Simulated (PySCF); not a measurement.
Level of theory: core-valence-separated Tamm–Dancoff BHandHLYP/aug-pcX-1 (pcseg-1 on H) in PySCF, non-relativistic, gas phase, PBE0-D3(BJ)/def2-SVP geometry. No empirical shift is added; at this level the pattern usually sits a few eV under experiment.

Main lines of an unknown, eV (oscillator strength): C K: 285.3 (0.011), 285.4 (0.009), 286.0 (0.029), 286.1 (0.011), 286.1 (0.030); N K: 400.5 (0.038), 400.8 (0.005), 401.8 (0.016), 402.1 (0.007). Listed: the first five lines at most of each edge with a tenth or more of its strongest line's intensity; roots within 0.03 eV on the same or equivalent atoms are summed. Only the lowest roots were sought, and the top ones are left out.

Question: Which candidate gives them?
A. `C(C)(=NCC)C`
B. `C/C=N/C(C)C`
C. `C=NC(C)(C)C`
D. `CN1CC1(C)C`

Answer: D. 

- `CN1CC1(C)C`: C K: 285.3 (0.011), 285.4 (0.009), 286.0 (0.029), 286.1 (0.011), 286.1 (0.030); N K: 400.5 (0.038), 400.8 (0.005), 401.8 (0.016), 402.1 (0.007). First C line listed at 285.3 eV, hole on the methyl carbon; first N line listed at 400.5 eV, hole on the tertiary amine nitrogen.
- `C/C=N/C(C)C`: C K: 283.1 (0.069), 285.3 (0.023), 285.5 (0.010), 285.9 (0.032), 286.0 (0.042); N K: 396.2 (0.060), 402.1 (0.007). First C line listed at 283.1 eV, hole on the imine carbon (1s→π*); first N line listed at 396.2 eV, hole on the imine nitrogen.
- `C=NC(C)(C)C`: C K: 282.9 (0.064), 285.4 (0.037), 285.7 (0.015), 285.7 (0.015), 286.0 (0.027); N K: 396.0 (0.063), 402.2 (0.010). First C line listed at 282.9 eV, hole on the imine carbon (1s→π*); first N line listed at 396.0 eV, hole on the imine nitrogen.
- `CCN=C(C)C`: C K: 283.2 (0.070), 285.2 (0.010), 285.4 (0.010), 285.9 (0.022), 286.0 (0.024); N K: 396.3 (0.056). First C line listed at 283.2 eV, hole on the imine carbon (1s→π*); first N line listed at 396.3 eV, hole on the imine nitrogen.

One conformer each; other structures than these candidates weren't tested.

Cost: 4 timed runs behind this (inputs of 17 atoms) needed 39 to 69 s of wall time each, on one thread of Arm Neoverse N1 (where recorded). Some hosts were shared, so the times are rough.
